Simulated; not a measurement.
We consider bcc Be (high-temperature phase), described by rVV10 (PAW).

Numerical settings: plane-wave cutoff 500 eV, scalar-relativistic PAW data made under PBE.

Computed at the level's own relaxed cell.

Q: Estimate the equilibrium volume per atom and equilibrium lattice constant a that the calculation returns.

A: 
- equilibrium volume per atom = 7.71 Å³/atom
- equilibrium lattice constant a = 2.489 Å

Note: symmetry holds this phase in the static calculation, where it need not be a minimum; the relaxation could not lower the start's symmetry, so the cell can be a saddle point above a distorted one.

Computed values are for the static lattice.

Computing time: about 30 core-seconds (a rough figure).
